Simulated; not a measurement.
The input, for the program:

```yaml
crystal:
  periodic: [false, false, false]
  atoms:
    - {symbol: Mo, position_ang: [0.002605, -0.020142, -0.000154]}
    - {symbol: H, position_ang: [-0.162270, 0.974816, -1.359357]}
    - {symbol: H, position_ang: [-0.085649, 0.942392, 1.374055]}
basis:
  gaussian: {orbitals: def2-TZVPP}
correlation: {method: sc_nevpt2, electrons: outside_noble_gas, active_space: {window: {electrons: 8, orbitals: 8}, shells: [{species: H, l: s, shell: 1}, {species: Mo, l: s, shell: 5}, {species: Mo, l: d, shell: 4}]}}
```

```sh
$ dft run in.yaml --threads 1 --pin off --events-out ev --progress --plain --max-ram 2393MiB
```

The program prints:

```
1058 factors; integrals over basis functions are off by at most 1.6e-7 eV
mean field evaluation 1: about -1861.8897 eV, gradient 2.0e1 eV
mean field evaluation 2: about -1861.8905 eV, gradient 2.0e1 eV
mean field evaluation 4: about -1863.0171 eV, gradient 3.1e0 eV
mean field evaluation 8: about -1863.3370 eV, gradient 1.8e0 eV
mean field evaluation 16: about -1864.7765 eV, gradient 1.6e-1 eV
mean field evaluation 32: about -1864.7376 eV, gradient 1.0e-4 eV
mean field evaluation 64: about -1864.7376 eV, gradient 4.1e-3 eV
mean field evaluation 96: about -1864.7721 eV, gradient 1.2e-1 eV
mean field evaluation 128: about -1864.7384 eV, gradient 3.2e-1 eV
mean field evaluation 160: about -1864.7376 eV, gradient 1.7e-1 eV
mean field evaluation 192: about -1864.7699 eV, gradient 1.3e0 eV
mean field -1864.77673113 eV, -68.5292808781 hartree, gradient 2.9e-6 eV, S^2 0.000000; 16 other end points of the search recorded, 0 dependent functions left out; unrestricted orbitals would lower it
reference -1864.77673113 eV, -68.5292808781 hartree; 8, 8 occupied and 76, 76 virtual orbitals, 1058 factors
state -1866.48257259 eV, -68.5919693954 hartree
state -1866.48257259 eV, -68.5919693954 hartree; corrected -1869.82726224 eV, -68.7148844728 hartree
Total energy: -1869.82726224 eV, -68.7148844728 hartree
Checks for a lower state left out: starts, orbital_swaps
```

Natural occupations: 1.9662 1.9559 1.2528 1.1273 0.8231 0.7964 0.0429 0.0355.

Ran on 1 thread of Arm Neoverse N1, shared host: 15 s wall, 0.16 GiB peak host memory.
